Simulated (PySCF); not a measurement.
C3H6O, SMILES C(=O)(C)C.

Geometry: B3LYP-D3(BJ)/def2-SVP.

Two levels are set side by side: PBE/def2-TZVP (PySCF) and r2SCAN/def2-TZVP (PySCF). Same geometry, gas phase. Differences are taken from unrounded values.

```tsv
quantity	r2SCAN
orbital gap (eV)	4.62
highest occupied level (eV)	-5.92
lowest empty level (eV)	-1.30
dipole moment (D)	2.96
mean polarisability (bohr³)	40.6
```

**Question.** What does PBE give, and how far is it from r2SCAN? (Estimate from the structure and the level; the computed values follow.)

**Answer.** 
| quantity | PBE | PBE minus r2SCAN |
|---|---|---|
| orbital gap (eV) | 4.06 | -0.57 |
| highest occupied level (eV) | -5.63 | 0.29 |
| lowest empty level (eV) | -1.57 | -0.27 |
| dipole moment (D) | 2.85 | -0.12 |
| mean polarisability (bohr³) | 41.7 | 1.1 |

Rough cost on one machine, each run with all the roots and properties that it gave: r2SCAN against PBE about 5 times.
